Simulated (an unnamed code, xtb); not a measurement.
# Redistribution: CH3Cl + C2H2F2 → CH3F + C2H2ClF

Species: CH3Cl `CCl`, singlet; C2H2F2 (vinylidene fluoride) `C=C(F)F`, singlet; CH3F (fluoromethane) `CF`, singlet; C2H2ClF `C=C(F)Cl`, singlet. The partners trade Cl for F; both sit on C, so the bond types are kept.

Shapes, held fixed at every level: PBE0-D4/def2-TZVP. Programs: unnamed code, xtb 6.7.1, xtb 6.7.1 later snapshot. The zero-point and thermal change to 298 K, harmonic and unscaled (PBE0-D4/def2-TZVP), is +0.1 kJ/mol.

| level | kind | ΔH(298 K) (kJ/mol) | less CCSD(T)/CBS estimate |
| --- | --- | --- | --- |
| GFN0-xTB | semi-empirical | -3.6 | -33.0 |
| HF/def2-SVP | Hartree–Fock | +41.7 | +12.3 |
| r2SCAN-D4/def2-TZVPP | meta-GGA | +33.1 | +3.7 |
| B3LYP-D4/def2-TZVPP | global hybrid | +29.2 | -0.2 |
| PBE0-D4/def2-TZVPP | global hybrid | +33.5 | +4.1 |
| r2SCAN0-D4/def2-TZVPP | global hybrid | +35.7 | +6.3 |
| MP2/def2-SVP | perturbation theory | +33.3 | +3.9 |
| CCSD/def2-TZVPP | coupled cluster or CI | +32.3 | +2.9 |
| CCSD(T)/CBS estimate | coupled cluster or CI | +29.4 | 0.0 |

The highest level, CCSD(T)/CBS estimate, gives ΔH(298 K) = +29.4 kJ/mol; the levels span -3.6 to +41.7. They disagree on the sign: 8 of 9 are positive. The column of differences is taken from that level and isn't an error. No measured value is set beside it here. The CBS estimate extrapolates MP2 from def2-TZVPP and def2-QZVPP and adds CCSD(T) − MP2 in the triple-zeta set, cores frozen.

Run times: PBE0-D4/def2-TZVP vibrational analysis in the unnamed code (4 runs, 5 to 6 atoms), 7.5 to 80 s each on 2 threads. Some hosts were shared, so the times are rough. The unnamed code was a development build.
